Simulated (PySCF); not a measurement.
Gas-phase basicity (−ΔG): calculation against experiment

Computed at ωB97X-D3(BJ)/def2-TZVP // PBE0-D3(BJ)/def2-SVP with PySCF (density fitting, grid level 2). ωB97X-D3(BJ) is ωB97X-V with D3(BJ) in place of VV10. Zero-point and thermal terms (298.15 K, 1 bar) come from unscaled PBE0-D3(BJ)/def2-SVP harmonic frequencies, with soft modes damped to free rotors in the entropy.

| molecule | computed / kJ/mol | measured / kJ/mol | difference |
| --- | --- | --- | --- |
| `CCCS` (C3H8S) | 781 | 764 | 17 |
| acetone, `CC(C)=O` (C3H6O) | 797 | 782 | 15 |
| dimethyl disulfide, `CSSC` (C2H6S2) | 789 | 783 | 6 |
| 2-methyl-2-propanethiol, `CC(C)(C)S` (C4H10S) | 801 | 785 | 15 |
| ethyl methyl sulfide, `CCSC` (C3H8S) | 826 | 815 | 10 |
| `c1ccnnc1` (C4H4N2) | 897 | 877 | 20 |
| tert-butylamine, `CC(C)(C)N` (C4H11N) | 912 | 900 | 12 |

Measured values: NIST Chemistry WebBook, evaluated or the median of agreeing entries. Evaluated proton affinities, basicities and acidities carry uncertainties of about 8 kJ/mol, some more. Mean signed difference 13.6 kJ/mol, mean absolute 13.6 kJ/mol, over these rows.

2,3-butanedione: the gap is larger than usual, and may come from another state, site, conformer or species, from the functional or basis, or from an outlying measurement.

Question: What do calculation and experiment give for 2,3-butanedione, `CC(=O)C(C)=O` (C4H6O2)?

Answer: Computed 745 kJ/mol, measured 770 kJ/mol.

Differences come from unrounded values, so a last digit can differ from that of the printed terms.

Cost: 8 timed runs behind this (inputs of 10 to 16 atoms) took 3.5 to 13 min of wall time each (median 6.2 min), on one thread of various AMD EPYC, Arm Neoverse and Intel Xeon processors. The hosts were shared with other jobs, which can slow a run.
